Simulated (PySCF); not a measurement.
Gas-phase reaction: 2 Si + F₂ + 2 FO = 2 SiOF₂

Computed with PySCF and rigid-rotor harmonic-oscillator thermochemistry at 1 bar. † marks an energy on the PBE0/def2-TZVP geometry and frequencies; other levels use their own. MP2 and CCSD(T) freeze the core. 6-31G* has spherical d functions here. Open shells (unrestricted): Si (multiplicity 3, electronic degeneracy 9), FO (multiplicity 2, electronic degeneracy 4); the rest are closed-shell singlets. Spin-orbit splitting is ignored; it lowers the true energy and changes the entropy of Si, FO. B3LYP is the form with VWN-RPA correlation. SiOF₂: computed as isolated molecules; such fragments, hydroxides, amides, oligomers or adducts are transient or little studied in the gas. MP2 isn't extrapolated to the basis-set limit; its ΔH°(298 K) is -2834.1 kJ in def2-SVP and -3059.5 kJ in def2-TZVPP. CCSD(T) isn't extrapolated to the basis-set limit; its ΔH°(298 K) is -2638.0 kJ in def2-SVP and -2859.5 kJ in def2-TZVPP. The harmonic model lacks anharmonicity and excited electronic states, which grow with temperature; levels with a mode under 35 cm⁻¹ are left out.

```json
[
 {"level": "B3LYP/def2-TZVP†", "ΔE electronic, kJ": "-2832", "ΔH°(298 K), kJ": "-2815", "ΔS°(298 K), J/K": "-419", "ΔG°(2000 K), kJ": "-1975"},
 {"level": "CCSD(T)/def2-SVP†", "ΔE electronic, kJ": "-2656", "ΔH°(298 K), kJ": "-2638", "ΔS°(298 K), J/K": "-419", "ΔG°(2000 K), kJ": "-1798"},
 {"level": "CCSD(T)/def2-TZVPP†", "ΔE electronic, kJ": "-2877", "ΔH°(298 K), kJ": "-2860", "ΔS°(298 K), J/K": "-419", "ΔG°(2000 K), kJ": "-2020"},
 {"level": "HF/6-31G*", "ΔE electronic, kJ": "-2495", "ΔH°(298 K), kJ": "-2475", "ΔS°(298 K), J/K": "-423", "ΔG°(2000 K), kJ": "-1622"},
 {"level": "HF/def2-TZVP†", "ΔE electronic, kJ": "-2627", "ΔH°(298 K), kJ": "-2609", "ΔS°(298 K), J/K": "-419", "ΔG°(2000 K), kJ": "-1770"},
 {"level": "MP2/def2-TZVPP†", "ΔE electronic, kJ": "-3077", "ΔH°(298 K), kJ": "-3060", "ΔS°(298 K), J/K": "-419", "ΔG°(2000 K), kJ": "-2220"},
 {"level": "PBE/def2-SVP", "ΔE electronic, kJ": "-2656", "ΔH°(298 K), kJ": "-2639", "ΔS°(298 K), J/K": "-414", "ΔG°(2000 K), kJ": "-1811"},
 {"level": "PBE0/def2-QZVP†", "ΔE electronic, kJ": "-2844", "ΔH°(298 K), kJ": "-2826", "ΔS°(298 K), J/K": "-419", "ΔG°(2000 K), kJ": "-1987"},
 {"level": "PBE0/def2-TZVP", "ΔE electronic, kJ": "-2823", "ΔH°(298 K), kJ": "-2806", "ΔS°(298 K), J/K": "-419", "ΔG°(2000 K), kJ": "-1966"},
 {"level": "LDA/def2-TZVP†", "ΔE electronic, kJ": "-3015", "ΔH°(298 K), kJ": "-2998", "ΔS°(298 K), J/K": "-419", "ΔG°(2000 K), kJ": "-2158"},
 {"level": "ωB97M-V/def2-TZVP†", "ΔE electronic, kJ": "-2903", "ΔH°(298 K), kJ": "-2885", "ΔS°(298 K), J/K": "-419", "ΔG°(2000 K), kJ": "-2045"}
]
```
ΔH° is lowest at MP2/def2-TZVPP† and highest at HF/6-31G*. No reference value is set beside these.
